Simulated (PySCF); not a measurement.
**One shape, several levels: doublet [CF2]−**

We compute a comparison of 6 runs (UHF/3-21G, UB3LYP/6-31G*, UM06-2X/def2-TZVPPD, UM06-L/def2-TZVPPD, UPBE0/def2-TZVPPD, UTPSS/def2-TZVPPD) of doublet [CF2]−. 

The calculation is run with PySCF 2.14.0.

1 further run of the same task is left out (set aside as unsound or not needed).

## Step 1: The molecule

[CF2]−: 3 atoms, total charge -1, spin state doublet. As SMILES of the parent species, `F[C]F`. The shape is that of a GFN2-xTB optimisation. That shape belongs to the parent species and isn't relaxed for this state.

Bond lengths: F1–C2 1.320 Å, C2–F3 1.320 Å. Angles: F1–C2–F3 118.3°.

## Step 2: The energy at UHF/3-21G (run 1)

input.py

```python
from pyscf import gto, scf

system = gto.M(
    atom='F 0.396940 1.032800 0.332770; C 0.326820 -0.272180 0.149730; F -0.723760 -0.760620 -0.482500',
    basis='3-21g',
    verbose=4,
    spin=1,
    max_memory=1860,
    charge=-1,
)

mf = scf.UHF(system)
mf.conv_tol = 1e-10
mf.kernel()
if not mf.converged:
    mf = mf.newton().run(mf.mo_coeff, mf.mo_occ)

etot = mf.e_tot
print('Final energy', etot)
```

Command:

```console
$ OMP_NUM_THREADS=1 python input.py
```

The program printed:

```text
PySCF version 2.14.0

[INPUT] num. atoms = 3
[INPUT] num. electrons = 25
[INPUT] charge = -1
[INPUT] spin (= nelec alpha-beta = 2S) = 1
[INPUT] symmetry False subgroup None
[INPUT] Mole.unit = angstrom
[INPUT] Symbol           X                Y                Z      unit          X                Y                Z       unit  Magmom
[INPUT]  1 F      0.396940000000   1.032800000000   0.332770000000 AA    0.750107887885   1.951709141451   0.628844162472 Bohr   0.0
[INPUT]  2 C      0.326820000000  -0.272180000000   0.149730000000 AA    0.617600292030  -0.514345656584   0.282948692631 Bohr   0.0
[INPUT]  3 F     -0.723760000000  -0.760620000000  -0.482500000000 AA   -1.367708179915  -1.437363484867  -0.911792855103 Bohr   0.0

[... 72 lines left out ...]
converged SCF energy = -235.302758442638  <S^2> = 0.75881554  2S+1 = 2.0087962
Final energy -235.3027584426377
```

It took 0.87 s on 1 thread of Arm Neoverse N1, shared host; peak memory 0.1 GiB.

## Step 3: The energy at UB3LYP/6-31G(d) (spherical functions) (run 2)

input.py

```python
from pyscf import gto, dft

system = gto.Mole()
system.atom = '''
F    0.396940   1.032800   0.332770
C    0.326820  -0.272180   0.149730
F   -0.723760  -0.760620  -0.482500
'''
system.max_memory = 1860
system.basis = '6-31g*'
system.spin = 1
system.charge = -1
system.verbose = 3
system.build()

myscf = dft.UKS(system, xc='b3lyp')
myscf.grids.level = 5
myscf.conv_tol = 1e-10
myscf.kernel()
if not myscf.converged:
    myscf = myscf.newton().run(myscf.mo_coeff, myscf.mo_occ)

energy = myscf.e_tot
print(f'total energy: {energy:.8f} hartree')
```

Command:

```console
$ OMP_NUM_THREADS=1 python input.py
```

The program printed:

```text
WARN: HOMO -0.0833632527163606 >= LUMO -0.0833632527163601

converged SCF energy = -237.617772084761  <S^2> = 0.75406409  2S+1 = 2.00406
total energy: -237.61777208 hartree
```

Wall time 9.3 s (1 thread of Arm Neoverse N1, shared host); peak memory 0.26 GiB.

Runs 3 to 5 aren't shown in full; the table further down has their settings and results.

## Step 4: The energy at UTPSS/def2-TZVPPD (run 6)

mol.xyz

```xyz
3

F      0.396940     1.032800     0.332770
C      0.326820    -0.272180     0.149730
F     -0.723760    -0.760620    -0.482500
```

run.py

```python
from pyscf import gto, dft

molecule = gto.M(
    atom='mol.xyz',
    charge=-1,
    basis='def2-tzvppd',
    verbose=4,
    max_memory=1860,
    spin=1,
)

mf = dft.UKS(molecule, xc='tpss')
mf.conv_tol = 1e-10
mf.grids.level = 5
mf.kernel()
if not mf.converged:
    mf = mf.newton().run(mf.mo_coeff, mf.mo_occ)

e_tot = mf.e_tot
print(f'total energy: {e_tot:.8f} hartree')
```

Command:

```console
$ OMP_NUM_THREADS=1 python run.py
```

The program printed:

```text
PySCF version 2.14.0

[INPUT] num. atoms = 3
[INPUT] num. electrons = 25
[INPUT] charge = -1
[INPUT] spin (= nelec alpha-beta = 2S) = 1
[INPUT] symmetry False subgroup None
[INPUT] Mole.unit = angstrom
[INPUT] Symbol           X                Y                Z      unit          X                Y                Z       unit  Magmom
[INPUT]  1 F      0.396940000000   1.032800000000   0.332770000000 AA    0.750107887885   1.951709141451   0.628844162472 Bohr   0.0
[INPUT]  2 C      0.326820000000  -0.272180000000   0.149730000000 AA    0.617600292030  -0.514345656584   0.282948692631 Bohr   0.0
[INPUT]  3 F     -0.723760000000  -0.760620000000  -0.482500000000 AA   -1.367708179915  -1.437363484867  -0.911792855103 Bohr   0.0

[... 42 lines left out ...]
WARN: HOMO -0.10010621573733 >= LUMO -0.100106215737334
[... 50 lines left out ...]
converged SCF energy = -237.808730706995  <S^2> = 0.75844229  2S+1 = 2.0084245
total energy: -237.80873071 hartree
```

Run time: 87 s. Hardware: 1 thread of Arm Neoverse N1, shared host; peak memory 0.69 GiB.

## Step 5: All runs side by side

| run | level | integration grid | energy (Eh) | HOMO energy (eV) | LUMO energy (eV) | ⟨S²⟩ | wall time |
| --- | --- | --- | --- | --- | --- | --- | --- |
| 1 | UHF/3-21G | – | -235.302758 | 0.60 | 14.87 | 0.759 | 0.87 s |
| 2 | UB3LYP/6-31G* (spherical functions) | 5 | -237.617772 | 5.15 | 9.35 | 0.754 | 9.3 s |
| 3 | UM06-2X/def2-TZVPPD | 5 | -237.702373 | 1.44 | 4.92 | 0.758 | 96 s |
| 4 | UM06-L/def2-TZVPPD | 5 | -237.735518 | 4.16 | 4.94 | 0.759 | 91 s |
| 5 | UPBE0/def2-TZVPPD | 5 | -237.551938 | 2.59 | 4.96 | 0.760 | 39 s |
| 6 | UTPSS/def2-TZVPPD | 5 | -237.808731 | 3.85 | 4.56 | 0.758 | 87 s |

## Step 6: Summary of results

| quantity | value |
| --- | --- |
| run 6: total energy | -237.80873 Eh |
| run 6: HOMO energy (highest over α and β) | 3.85 eV |
| run 6: LUMO energy (lowest over α and β) | 4.56 eV |
| run 6: ⟨S²⟩ | 0.758 |

In words: Totals of different functionals can't be ranked against each other. In runs 1, 2, 3, 4, 5, 6 the HOMO lies above zero, so the outermost electron may be held by the basis alone. All runs together took 5.4 min, the longest 96 s.
